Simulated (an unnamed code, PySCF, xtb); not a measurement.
Pair of molecules: HCl (SMILES Cl) (first 2 atoms) with HCl (SMILES Cl); geometry from B3LYP-D3(BJ)/def2-TZVP, rigid monomers moved along the line of their centres of mass till Cl1···H4 is 2.24 Å.
(charge 0, multiplicity 1):
```json
[
 {"atom": "Cl", "x (Å)": "-0.1630", "y (Å)": "0.3794", "z (Å)": "-0.1016"},
 {"atom": "H", "x (Å)": "0.9635", "y (Å)": "-0.2287", "z (Å)": "-0.1961"},
 {"atom": "Cl", "x (Å)": "0.3451", "y (Å)": "0.1519", "z (Å)": "3.3537"},
 {"atom": "H", "x (Å)": "-0.0280", "y (Å)": "0.3372", "z (Å)": "2.1348"}
]
```

Counterpoise-corrected where a basis set is named; no monomer relaxation.

Correlated levels freeze the cores. CBS: X⁻³ extrapolation of the correlation energy, Hartree–Fock from the larger set.

Run with the unnamed code; PySCF for the dispersion terms; xtb for the GFN methods. Values without a source in brackets are computed.

**Question.** Predict the interaction energy from MP2/CBS(aug-cc-pV(T+d)Z, aug-cc-pV(Q+d)Z) + ΔCCSD(T)/aug-cc-pV(T+d)Z.

**Answer.** -1.3 kcal/mol

**Question.** Estimate the interaction energy that PBE0-D3(BJ)/def2-TZVPPD returns for this input.

**Answer.** -2.0 kcal/mol

**Question.** Estimate the interaction energy that GFN1-xTB returns for this input.

**Answer.** -2.3 kcal/mol
